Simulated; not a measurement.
**Nudged elastic band run: C2H10Si**

Input:

```yaml
crystal:
  periodic: [false, false, false]
  atoms:
    - { symbol: Si, position_ang: [-0.954164, -0.244258, -0.022817] }
    - { symbol: C, position_ang: [0.339528, -1.609383, 0.212986] }
    - { symbol: H, position_ang: [-2.235175, -0.845325, -0.548161] }
    - { symbol: H, position_ang: [-1.268427, 0.392259, 1.309746] }
    - { symbol: C, position_ang: [-0.331647, 1.079716, -1.22823] }
    - { symbol: H, position_ang: [1.989532, 1.435536, 1.947881] }
    - { symbol: H, position_ang: [1.225398, 1.407405, 1.989999] }
    - { symbol: H, position_ang: [-0.021476, -2.389811, 0.913742] }
    - { symbol: H, position_ang: [0.573255, -2.100073, -0.754586] }
    - { symbol: H, position_ang: [1.281712, -1.190154, 0.621782] }
    - { symbol: H, position_ang: [-0.109803, 0.634251, -2.220179] }
    - { symbol: H, position_ang: [0.598139, 1.550782, -0.848277] }
    - { symbol: H, position_ang: [-1.086872, 1.879058, -1.373787] }
basis:
  gaussian: { orbitals: def2-SVP }
hamiltonian:
  xc: revpbe
  dispersion: d4
neb:
  order_check: false
  images: 7
  f_tol: 0.03
  max_iterations: 60
  final_atoms:
    - { symbol: Si, position_ang: [-1.44626502, 0.7815961, 0.3283674] }
    - { symbol: C, position_ang: [1.54700264, -1.67470818, 0.60707496] }
    - { symbol: H, position_ang: [-1.80743202, -0.67644224, 0.21929795] }
    - { symbol: H, position_ang: [-2.72299905, 1.57737753, 0.4197468] }
    - { symbol: C, position_ang: [-0.42737236, 1.33899769, -1.16960128] }
    - { symbol: H, position_ang: [1.6804102, -0.60678127, 0.86713814] }
    - { symbol: H, position_ang: [-0.67534913, 0.98492566, 1.60607521] }
    - { symbol: H, position_ang: [0.99751344, -2.18381398, 1.42276319] }
    - { symbol: H, position_ang: [0.96732186, -1.75847812, -0.33161564] }
    - { symbol: H, position_ang: [2.53843863, -2.1499275, 0.47311934] }
    - { symbol: H, position_ang: [-0.99760376, 1.19001921, -2.10944619] }
    - { symbol: H, position_ang: [0.5163843, 0.76198905, -1.24205967] }
    - { symbol: H, position_ang: [-0.17004973, 2.41524905, -1.09076121] }
  initial_path:
    images:
      - { positions_ang: [[-0.954164, -0.244258, -0.022817], [0.339528, -1.609383, 0.212986], [-2.235175, -0.845325, -0.548161], [-1.268427, 0.392259, 1.309746], [-0.331647, 1.079716, -1.22823], [1.989532, 1.435536, 1.947881], [1.225398, 1.407405, 1.989999], [-0.021476, -2.389811, 0.913742], [0.573255, -2.100073, -0.754586], [1.281712, -1.190154, 0.621782], [-0.109803, 0.634251, -2.220179], [0.598139, 1.550782, -0.848277], [-1.086872, 1.879058, -1.373787]] }
      - { positions_ang: [[-0.9190973, -0.16594474, 0.01124684], [0.43356805, -1.55575193, 0.30678335], [-2.10130843, -0.83639284, -0.58857878], [-1.36287371, 0.3796294, 1.30003042], [-0.30574019, 1.14653947, -1.2092809], [1.67428831, 1.05976358, 1.72375497], [1.03874066, 1.27194569, 1.79836343], [0.18243952, -2.21874901, 1.09260516], [0.50945857, -2.14292667, -0.54752024], [1.38769829, -1.20258707, 0.50562907], [-0.24933136, 0.76590568, -2.1966766], [0.66103967, 1.50391095, -0.95409478], [-0.94888207, 1.99466049, -1.24216293]] }
      - { positions_ang: [[-0.8840306, -0.08763148, 0.04531067], [0.5276081, -1.50212087, 0.40058069], [-1.96744186, -0.82746068, -0.62899657], [-1.45732041, 0.3669998, 1.29031484], [-0.27983338, 1.21336294, -1.19033181], [1.35904461, 0.68399116, 1.49962894], [0.85208332, 1.13648637, 1.60672787], [0.38635503, -2.04768701, 1.27146832], [0.44566213, -2.18578035, -0.34045449], [1.49368457, -1.21502015, 0.38947615], [-0.38885973, 0.89756037, -2.1731742], [0.72394035, 1.45703991, -1.05991255], [-0.81089213, 2.11026299, -1.11053886]] }
      - { positions_ang: [[-0.8489639, -0.00931822, 0.07937451], [0.62164815, -1.4484898, 0.49437804], [-1.83357529, -0.81852852, -0.66941435], [-1.55176712, 0.35437019, 1.28059927], [-0.25392656, 1.28018642, -1.17138271], [1.04380092, 0.30821874, 1.2755029], [0.66542597, 1.00102706, 1.4150923], [0.59027055, -1.87662502, 1.45033148], [0.3818657, -2.22863402, -0.13338873], [1.59967086, -1.22745322, 0.27332322], [-0.52838809, 1.02921505, -2.1496718], [0.78684102, 1.41016886, -1.16573033], [-0.6729022, 2.22586548, -0.9789148]] }
      - { positions_ang: [[-0.8138972, 0.06899505, 0.11343835], [0.7156882, -1.39485874, 0.58817538], [-1.69970872, -0.80959636, -0.70983214], [-1.64621383, 0.34174059, 1.27088369], [-0.22801975, 1.34700989, -1.15243361], [0.72855722, -0.06755368, 1.05137687], [0.47876863, 0.86556774, 1.22345674], [0.79418607, -1.70556303, 1.62919464], [0.31806926, -2.27148769, 0.07367702], [1.70565714, -1.23988629, 0.1571703], [-0.66791646, 1.16086974, -2.1261694], [0.8497417, 1.36329781, -1.27154811], [-0.53491226, 2.34146798, -0.84729073]] }
      - { positions_ang: [[-0.97198916, 0.24714531, 0.16717061], [0.92351681, -1.4648211, 0.59290028], [-1.72663954, -0.77630783, -0.47754962], [-1.91541013, 0.65064982, 1.05809947], [-0.2778579, 1.34500684, -1.15672553], [0.96652047, -0.20236058, 1.00531719], [0.19023919, 0.89540722, 1.31911135], [0.84501791, -1.82512577, 1.57758678], [0.48038241, -2.1432353, -0.02764614], [1.91385251, -1.4673966, 0.23615756], [-0.75033828, 1.1681571, -2.1219886], [0.76640235, 1.21297062, -1.264176], [-0.44369663, 2.35991325, -0.90815835]] }
      - { positions_ang: [[-1.13008111, 0.42529557, 0.22090288], [1.13134542, -1.53478346, 0.59762517], [-1.75357037, -0.7430193, -0.2452671], [-2.18460644, 0.95955906, 0.84531525], [-0.32769605, 1.34300379, -1.16101745], [1.20448371, -0.33716747, 0.9592575], [-0.09829025, 0.9252467, 1.41476597], [0.89584975, -1.9446885, 1.52597892], [0.64269556, -2.01498291, -0.12896931], [2.12204788, -1.6949069, 0.31514482], [-0.83276011, 1.17544447, -2.1178078], [0.683063, 1.06264343, -1.25680389], [-0.352481, 2.37835852, -0.96902597]] }
      - { positions_ang: [[-1.28817306, 0.60344583, 0.27463514], [1.33917403, -1.60474582, 0.60235006], [-1.78050119, -0.70973077, -0.01298458], [-2.45380275, 1.26846829, 0.63253102], [-0.3775342, 1.34100074, -1.16530936], [1.44244696, -0.47197437, 0.91319782], [-0.38681969, 0.95508618, 1.51042059], [0.9466816, -2.06425124, 1.47437106], [0.80500871, -1.88673051, -0.23029247], [2.33024326, -1.9224172, 0.39413208], [-0.91518194, 1.18273184, -2.11362699], [0.59972365, 0.91231624, -1.24943178], [-0.26126536, 2.39680378, -1.02989359]] }
      - { positions_ang: [[-1.44626502, 0.7815961, 0.3283674], [1.54700264, -1.67470818, 0.60707496], [-1.80743202, -0.67644224, 0.21929795], [-2.72299905, 1.57737753, 0.4197468], [-0.42737236, 1.33899769, -1.16960128], [1.6804102, -0.60678127, 0.86713814], [-0.67534913, 0.98492566, 1.60607521], [0.99751344, -2.18381398, 1.42276319], [0.96732186, -1.75847812, -0.33161564], [2.53843863, -2.1499275, 0.47311934], [-0.99760376, 1.19001921, -2.10944619], [0.5163843, 0.76198905, -1.24205967], [-0.17004973, 2.41524905, -1.09076121]] }
```

Command:

```bash
$ dft run input.yaml --threads 2 --pin off --max-ram 3072MiB --backend cpu --events-out ev --progress --plain --runs-dir out
```

Output, in part (warnings, iteration lines, the closing report on the highest movable image, with atoms numbered from 0):

```
NEB end point (image 0): max|allowed force component| = 1.491e-2 eV/Å (the criterion of neb.relax_end_points is 1.000e-2)
NEB end point (image 8): max|allowed force component| = 2.786e-2 eV/Å (the criterion of neb.relax_end_points is 1.000e-2)
NEB iter   1: max|band force component| = 5.762e0 eV/Å  barrier→ = 4.1298 eV  barrier← = 4.4226 eV  Δτ_max = 0.2000 Å  (233 SCF iters)
NEB iter   2: max|band force component| = 1.799e0 eV/Å  barrier→ = 2.3002 eV  barrier← = 2.5930 eV  Δτ_max = 0.2000 Å  (185 SCF iters)
NEB iter   3: max|band force component| = 1.828e0 eV/Å  barrier→ = 2.1345 eV  barrier← = 2.4273 eV  Δτ_max = 0.1004 Å  (188 SCF iters)
NEB iter   4: max|band force component| = 1.579e0 eV/Å  barrier→ = 2.0921 eV  barrier← = 2.3848 eV  CI = image 4  Δτ_max = 0.1993 Å  (189 SCF iters)
NEB iter   5: max|band force component| = 1.683e0 eV/Å  barrier→ = 2.5031 eV  barrier← = 2.7959 eV  CI = image 4  Δτ_max = 0.1997 Å  (187 SCF iters)
NEB iter   6: max|band force component| = 2.164e0 eV/Å  barrier→ = 3.0169 eV  barrier← = 3.3096 eV  CI = image 4  Δτ_max = 0.1976 Å  (188 SCF iters)
NEB iter   7: max|band force component| = 6.927e-1 eV/Å  barrier→ = 2.9115 eV  barrier← = 3.2043 eV  CI = image 4  Δτ_max = 0.1985 Å  (182 SCF iters)
NEB iter   8: max|band force component| = 2.454e-1 eV/Å  barrier→ = 2.8682 eV  barrier← = 3.1610 eV  CI = image 4  Δτ_max = 0.1264 Å  (185 SCF iters)
NEB iter   9: max|band force component| = 4.008e-1 eV/Å  barrier→ = 2.8605 eV  barrier← = 3.1532 eV  CI = image 4  Δτ_max = 0.0638 Å  (183 SCF iters)
NEB iter  10: max|band force component| = 4.038e-1 eV/Å  barrier→ = 2.8466 eV  barrier← = 3.1394 eV  CI = image 4  Δτ_max = 0.0646 Å  (188 SCF iters)
NEB iter  11: max|band force component| = 1.909e-1 eV/Å  barrier→ = 2.8327 eV  barrier← = 3.1255 eV  CI = image 4  Δτ_max = 0.1271 Å  (191 SCF iters)
NEB iter  12: max|band force component| = 1.933e-1 eV/Å  barrier→ = 2.8168 eV  barrier← = 3.1096 eV  CI = image 4  Δτ_max = 0.0637 Å  (185 SCF iters)
NEB iter  13: max|band force component| = 1.955e-1 eV/Å  barrier→ = 2.8105 eV  barrier← = 3.1033 eV  CI = image 4  Δτ_max = 0.0319 Å  (188 SCF iters)
NEB iter  14: max|band force component| = 1.430e-1 eV/Å  barrier→ = 2.8080 eV  barrier← = 3.1008 eV  CI = image 4  Δτ_max = 0.0319 Å  (190 SCF iters)
NEB iter  15: max|band force component| = 8.624e-2 eV/Å  barrier→ = 2.8058 eV  barrier← = 3.0986 eV  CI = image 4  Δτ_max = 0.0319 Å  (192 SCF iters)
NEB iter  16: max|band force component| = 7.973e-2 eV/Å  barrier→ = 2.8041 eV  barrier← = 3.0968 eV  CI = image 4  Δτ_max = 0.0319 Å  (193 SCF iters)
NEB iter  17: max|band force component| = 9.671e-2 eV/Å  barrier→ = 2.8030 eV  barrier← = 3.0958 eV  CI = image 4  Δτ_max = 0.0638 Å  (191 SCF iters)
NEB iter  18: max|band force component| = 1.128e-1 eV/Å  barrier→ = 2.8052 eV  barrier← = 3.0980 eV  CI = image 4  Δτ_max = 0.0319 Å  (189 SCF iters)
NEB iter  19: max|band force component| = 8.996e-2 eV/Å  barrier→ = 2.8027 eV  barrier← = 3.0955 eV  CI = image 4  Δτ_max = 0.0319 Å  (185 SCF iters)
NEB iter  20: max|band force component| = 5.013e-2 eV/Å  barrier→ = 2.8019 eV  barrier← = 3.0947 eV  CI = image 4  Δτ_max = 0.0319 Å  (187 SCF iters)
NEB iter  21: max|band force component| = 3.809e-2 eV/Å  barrier→ = 2.8019 eV  barrier← = 3.0947 eV  CI = image 4  Δτ_max = 0.0320 Å  (172 SCF iters)
NEB iter  22: max|band force component| = 4.828e-2 eV/Å  barrier→ = 2.8019 eV  barrier← = 3.0946 eV  CI = image 4  Δτ_max = 0.0160 Å  (178 SCF iters)
NEB iter  23: max|band force component| = 1.316e-2 eV/Å  barrier→ = 2.8018 eV  barrier← = 3.0946 eV  CI = image 4  Δτ_max = 0.0000 Å  (350 SCF iters)
Total energy: -10105.82748075 eV, -371.3823099416 hartree
Atom 0 at    -0.669284     0.159743     0.179062 Å, force     0.006285    -0.003497     0.007335 eV/Å
Atom 1 at     0.819172    -1.436859     0.708062 Å, force    -0.000654    -0.001550    -0.000337 eV/Å
Atom 2 at    -1.354773    -1.017802    -0.535350 Å, force     0.001108     0.003145     0.001575 eV/Å
Atom 3 at    -1.606008     0.463769     1.315758 Å, force     0.002071    -0.001677    -0.002913 eV/Å
Atom 4 at    -0.422046     1.375889    -1.249489 Å, force     0.000987    -0.003174    -0.003291 eV/Å
Atom 5 at     0.791155    -0.096426     0.970829 Å, force    -0.005252     0.006083    -0.002226 eV/Å
Atom 6 at     0.611077     1.058542     1.102498 Å, force    -0.000587    -0.002055    -0.001007 eV/Å
Atom 7 at     0.101876    -2.126869     1.191106 Å, force    -0.000600    -0.000446    -0.000474 eV/Å
Atom 8 at     1.055267    -1.765249    -0.322110 Å, force    -0.000676    -0.000960     0.000106 eV/Å
Atom 9 at     1.761442    -1.425473     1.303877 Å, force    -0.001494     0.001262    -0.000525 eV/Å
Atom 10 at    -1.287236     1.311892    -1.943254 Å, force     0.000177     0.000573     0.000235 eV/Å
Atom 11 at     0.483463     1.081691    -1.821442 Å, force    -0.000910     0.002074     0.000414 eV/Å
Atom 12 at    -0.284106     2.417155    -0.899446 Å, force    -0.000456     0.000222     0.001107 eV/Å
Dipole moment:     0.158223    -0.137632    -0.083868 e Å
```

The run converged. The profile has 2 maxima (images 1, 4) with wells between them (image 2): this band takes more than one step, which may be the mechanism or a detour left from its start path. Neighbouring images differ by up to 2.6 eV, so the band resolves the path poorly. A vibrational analysis at the climbing image gives one clearly imaginary mode, 1473i cm⁻¹: a first-order saddle point. The orbitals stay closed-shell, which can raise the energy where a bond breaks towards radicals; this wasn't checked here.

Final band (atoms are numbered from 1 in the order of the input):

```tsv
image	path coordinate (Å)	energy (kJ/mol)	Si1–C2 (Å)	H6–H7 (Å)	Si1–H7 (Å)
0	0.00	0.0	1.90	0.77	3.40
1	1.69	6.4	1.90	0.77	3.39
2	3.38	0.9	1.90	0.77	3.96
3	5.08	20.0	1.91	0.76	2.91
4	6.77	270.3	2.25	1.18	1.82
5	7.90	63.1	2.92	1.62	1.52
6	9.04	-16.9	3.49	2.06	1.50
7	10.18	-27.2	3.84	2.68	1.51
8	11.32	-28.2	3.88	2.94	1.51
```

Run time: 3.5 min on 2 threads of Arm Neoverse V2, on a shared host, peak memory 0.13 GiB.
